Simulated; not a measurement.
The input, for the program:

```yaml
crystal:
  periodic: [false, false, false]
  atoms:
    - {symbol: Ga, position_ang: [0.000000, -0.040877, 0.709707]}
    - {symbol: N, position_ang: [0.000000, 0.089387, -1.254874]}
    - {symbol: N, position_ang: [0.000000, 0.011680, -2.370926]}
    - {symbol: H, position_ang: [0.000000, 1.423157, 1.292326]}
basis:
  gaussian: {orbitals: cc-pVTZ}
magnetization: {spin_polarized: true, initial_magnetization: 2}
hamiltonian: {xc: {name: PBE}}
output: {orbitals: {seedname: orbitals}}
```

```sh
$ dft run in.yaml --threads 2 --pin off --events-out ev --progress --plain --max-ram 24576MiB --backend cuda --devices 0, --max-vram 18GiB
```

The program prints:

```
773 factors; their error is unknown
mean field evaluation 1: about -55349.1166 eV, gradient 5.2e1 eV
mean field evaluation 2: about -55127.2930 eV, gradient 1.7e2 eV
mean field evaluation 4: about -55356.4954 eV, gradient 3.8e1 eV
mean field evaluation 8: about -55363.0187 eV, gradient 1.8e-1 eV
mean field evaluation 16: about -55363.0049 eV, gradient 7.0e-4 eV
mean field evaluation 32: about -55362.2497 eV, gradient 2.4e0 eV
mean field -55363.00485098 eV, -2034.5529018809 hartree, gradient 8.4e-6 eV, S^2 2.003333; 3 other end points of the search recorded, 0 dependent functions left out
reference -55363.00488748 eV, -2034.5529032223 hartree; 24, 22 occupied and 93, 95 virtual orbitals, 773 factors
Total energy: -55363.00488748 eV, -2034.5529032223 hartree
```

Ran on 2 threads of AMD EPYC 7R13 with a shared H100 80 GB, shared host: 3.8 s wall, 0.77 GiB peak host memory.
